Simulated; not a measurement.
Ideal-gas functions of `BF` at 800 K and 1 bar, from a frequency run at PBE0-D4/def2-TZVP.

Molar mass 31.83 g/mol, point group C2v (symmetry number 2), electronic degeneracy 1, moments of inertia 2.261, 15.636, 17.897 u Å². Harmonic wavenumbers (cm⁻¹, unscaled): 1017, 1079, 1180, 1363, 2573, 2677.

Use S(trans) = R[1.5 ln M + 2.5 ln T − 1.1517]; rotational temperatures θ = 24.2544 K / I; S(rot) = R[ln(√π/σ · √(T³/θAθBθC)) + 1.5]; for each mode x = 1.438777 ν̃/T, S = R[x/(eˣ − 1) − ln(1 − e⁻ˣ)] and H = RT x/(eˣ − 1); 1 cm⁻¹ = 0.0119627 kJ/mol; R = 8.31446 J/(mol·K).

Question: By hand: the entropy, in J/(mol·K).

Answer: Translation 172.5. Rotation: θ = 10.7273, 1.5512, 1.3552 K, giving 81.9. Vibration, mode by mode: 4.36, 4.00, 3.46, 2.67, 0.46, 0.40, in all 15.3. Electronic 0.0. Sum 269.7 J/(mol·K).

Question: By hand: H − E and G − E in kJ/mol, counted from the electronic energy.

Answer: Zero-point energy ½ × 9889 × 0.0119627 = 59.1; thermal vibration 8.5; translation, rotation and pV give 4 RT = 26.6. H − E = 94.2 kJ/mol, and G − E = 94.2 − 800 × 269.7/1000 = -121.6 kJ/mol.

Vibration gives 6 % of the entropy.

Wall-clock times of runs on this molecule (4 atoms): PBE0-D4/def2-TZVP relaxation, 1.9 s; PBE0-D4/def2-TZVP vibrational analysis, 2.1 s. They ran on 2 threads (processor not recorded). The program was a development build.
